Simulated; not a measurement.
PBE against CCSD(T) for [ammonia]+. Each level is taken at its own relaxed geometries (where no basis is named, def2-TZVP; correlated levels with the program's default frozen cores; DFT functionals carry a dispersion term only where D3 is named; B3LYP without a tag has the VWN-RPA local term).

The structure compared is the lowest at CCSD(T) among those that both levels reach and that pass the checks made (modes over 15 cm⁻¹, clear bonding, no singlet with degenerate open orbitals and, where defined, T1 under 0.022 for singlets or 0.03 for open shells and <S²> within 0.1 of the pure value). Its geometry at PBE:

```xyz
4

N      0.0000     0.0000     0.0000
H     -0.6340    -0.8151    -0.0187
H     -0.3889     0.9568    -0.0004
H      1.0229    -0.1417     0.0191
```
Charge +1, spin multiplicity 2.

```tsv
quantity	BLYP/6-31G*	B3LYP/6-31G*	PBE	r2SCAN	B3LYP (VWN5)	PBE0	CCSD(T)
mean N–H bond of the doublet (Å)	1.037	1.029	1.033	1.024	1.026	1.024	?
highest mode of the doublet (cm⁻¹)	3443	3543	3440	3527	3502	3545	?
harmonic zero-point energy of the doublet (kcal/mol)	20.07	20.63	19.97	20.50	20.39	20.57	?
```

Estimate the withheld CCSD(T) values from the levels shown.


- mean N–H bond of the doublet (Å), CCSD(T): 1.026
- highest mode of the doublet (cm⁻¹), CCSD(T): 3521
- harmonic zero-point energy of the doublet (kcal/mol), CCSD(T): 20.50

PBE − CCSD(T): mean N–H bond of the doublet (Å) +0.007; highest mode of the doublet (cm⁻¹) -81; harmonic zero-point energy of the doublet (kcal/mol) -0.53.

Open shells are unrestricted. CCSD(T) started from a stationary point reached with PBE0/def2-TZVP. Only some starts were tried; other isomers or loose complexes may lie lower. Multiplicity 4 is left out (unconverged or unlike at the two levels, or too high above the lowest end found). Modes are matched by rank, not by symmetry. The multiplicity alone is fixed; the levels may sit in different spatial states. 

CCSD(T) is a level with limits of its own, so these are differences from it and not errors. Differences are taken before rounding.
Like structures have the same bonds, angles within 12° and torsions within 30°; open shells and d-metal species must also agree within 0.045 Å and 12 % in the top mode, and such a diatomic may not be both longer by over 0.015 Å and stiffer by over 3 % at one level, to screen out the grossest mismatches of electronic state.
Bonds are judged by distance (1.2 times the sum of covalent radii, 1.32 for bridging hydrogen, 1.5 where pieces are held stiffly; atoms across a flat four-ring of two O, N, S or halogen bridges, and doubly bridged s-block atoms, are not joined).
